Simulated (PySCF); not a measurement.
## `N#CC#CC[S-]`, [C4H2NS]-, charge -1

Molfile (atoms numbered from 1):
```
C4H2NS
     RDKit          3D

  8  7  0  0  0  0  0  0  0  0999 V2000
    3.4430    1.1670    0.0809 N   0  0  0  0  0  0  0  0  0  0  0  0
    2.3494    0.7914    0.1765 C   0  0  0  0  0  0  0  0  0  0  0  0
    1.0991    0.3109    0.3071 C   0  0  0  0  0  0  0  0  0  0  0  0
   -0.0055   -0.1853    0.4515 C   0  0  0  0  0  0  0  0  0  0  0  0
   -1.3653   -0.6024    0.5510 C   0  0  0  0  0  0  0  0  0  0  0  0
   -2.3058    0.8283   -0.0807 S   0  0  0  0  0  0  0  0  0  0  0  0
   -1.5603   -1.4880   -0.0671 H   0  0  0  0  0  0  0  0  0  0  0  0
   -1.6456   -0.8124    1.5910 H   0  0  0  0  0  0  0  0  0  0  0  0
  1  2  3  0
  2  3  1  0
  3  4  3  0
  4  5  1  0
  5  6  1  0
  5  7  1  0
  5  8  1  0
M  CHG  1   6  -1
M  END
```

The calculation used GIAO PBE/aug-pcSseg-1 magnetisability, rotational g tensor and spin-rotation constants, non-relativistic, gas phase (PySCF 2.14.0). Geometry: GFN2-xTB.

For an ion the centre-of-mass motion in the field is neglected. The highest occupied orbital is unbound at this level, so the values depend on the basis.

Question: What are the magnetisability and the molar susceptibility?

Answer: Isotropic -966 × 10⁻³⁰ J/T², or -58.2 × 10⁻⁶ cm³/mol; principal values -1115, -937, -848 × 10⁻³⁰ J/T², anisotropy 235 × 10⁻³⁰ J/T² (root of half the summed squared differences of the principal values). The susceptibility is in cgs units.

Question: Split it along the inertial axes a, b, c into diamagnetic and paramagnetic parts about the centre of mass, with the quadrupole moment.

Answer: 
```tsv
axis	χ (10⁻⁶ cm³/mol)	diamagnetic (10⁻⁶ cm³/mol)	paramagnetic (10⁻⁶ cm³/mol)	summed x² of all electrons (Å²)	quadrupole Θ (D Å)
a	-63.2	-184.3	121.0	245.4	-42.31
b	-60.3	-1090.0	1029.6	31.9	+21.07
c	-51.0	-1176.5	1125.5	11.5	+21.24
```
Anisotropies 2χaa − χbb − χcc = -15.1 and 2χbb − χaa − χcc = -6.4 × 10⁻⁶ cm³/mol. Θ is traceless in Buckingham's convention.

Question: And the rotational g tensor?

Answer: 
```tsv
axis	rotational constant (GHz)	g	nuclear part	electronic part
a	12.4501	-0.1227	0.5854	-0.7080
b	1.1251	-0.0323	0.5119	-0.5443
c	1.0388	-0.0344	0.5148	-0.5492
```
Asymmetric top; isotopes 12C, 1H, 14N, 32S; no vibrational averaging.

Cost: the PySCF run behind this (8 atoms in its input) took 16 s on one thread of AMD EPYC 9R45, with a peak memory of 0.49 GiB. The host was shared with other jobs.
